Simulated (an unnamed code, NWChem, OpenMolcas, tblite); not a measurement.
A small benchmark: dipole moment

6 molecules with two or more fluorines; the dipole moment in D, computed less measured. Shapes, held fixed at every level: PBE0-D4/def2-TZVP. No vibrational averaging. Dipoles are compared by magnitude; molecules under 1 D, whose direction can flip, are left out. Programs: unnamed code, NWChem 7.3.0, OpenMolcas 26.06, tblite 0.8.0. A level may come from different programs for different species; with the same settings they agree closely. Measured values: NIST CCCBDB.

Levels: A = GFN1-xTB; B = PBE0/def2-SVP; C = B3LYP/6-31G* (Cartesian functions); D = B3LYP-D4/def2-TZVPP; E = wB97M-V/def2-TZVPP.

```json
{"molecule": "SF2 (sulfur difluoride)", "measured": "1.05", "A": "+0.50", "B": "+0.27", "C": "+0.09", "D": "+0.07", "E": "+0.10"}
{"molecule": "CHF3 (trifluoromethane)", "measured": "1.65", "A": "+0.43", "B": "-0.11", "C": "-0.26", "D": "-0.08", "E": "-0.09"}
{"molecule": "C2F3N (SMILES N#CC(F)(F)F)", "measured": "1.33", "A": "-0.76", "B": "-0.05", "C": "+0.15", "D": "+0.07", "E": "+0.07"}
{"molecule": "C2HF3 (trifluoroethylene)", "measured": "1.40", "A": "+0.29", "B": "-0.19", "C": "-0.29", "D": "-0.17", "E": "-0.18"}
{"molecule": "C2H3F3 (1,1,1-trifluoroethane)", "measured": "2.32", "A": "+0.46", "B": "-0.11", "C": "-0.31", "D": "-0.03", "E": "-0.04"}
{"molecule": "C2H4F2 (1,1-difluoroethane)", "measured": "2.27", "A": "+0.47", "B": "-0.13", "C": "-0.34", "D": "-0.07", "E": "-0.08"}
```

Problem. Sum up the errors.

Solution. 
```json
{"level": "GFN1-xTB", "kind": "semi-empirical", "mean error": "+0.232", "mean absolute error": "0.485", "worst case": "C2F3N"}
{"level": "PBE0/def2-SVP", "kind": "global hybrid", "mean error": "-0.053", "mean absolute error": "0.143", "worst case": "SF2"}
{"level": "B3LYP/6-31G* (Cartesian functions)", "kind": "global hybrid", "mean error": "-0.160", "mean absolute error": "0.240", "worst case": "C2H4F2"}
{"level": "B3LYP-D4/def2-TZVPP", "kind": "global hybrid", "mean error": "-0.035", "mean absolute error": "0.082", "worst case": "C2HF3"}
{"level": "wB97M-V/def2-TZVPP", "kind": "range-separated hybrid", "mean error": "-0.037", "mean absolute error": "0.093", "worst case": "C2HF3"}
```

On this set B3LYP-D4/def2-TZVPP has the smallest mean absolute error and GFN1-xTB the largest. GFN1-xTB is too high in 5 of 6; PBE0/def2-SVP is too low in 5 of 6; B3LYP/6-31G* (Cartesian functions) is too low in 4 of 6. The levels differ in basis as well as in method. The tabulated values of C2F3N, C2HF3 are in doubt (older tables, estimates, or at odds with other calculations) and kept here. Over the 4 molecules whose values aren't doubted the mean absolute errors are A 0.465; B 0.155; C 0.250; D 0.062; E 0.077. The smallest two are near a tie. The set is small.

Run times, on various AMD EPYC, Arm Neoverse and Intel Xeon processors (where recorded): B3LYP-D4/def2-TZVPP single point in the unnamed code (6 runs, 3 to 8 atoms), 0.55 to 3 s each on 2 to 4 threads; wB97M-V/def2-TZVPP single point in the unnamed code (6 runs, 3 to 8 atoms), 1.1 to 9 s each on 2 to 4 threads; PBE0-D4/def2-TZVP vibrational analysis in the unnamed code (6 runs, 3 to 8 atoms), 2.9 to 87 s each on 2 to 4 threads. The times give a sense of scale, and aren't a controlled comparison. Some hosts were shared with other jobs. The unnamed code was a development build.
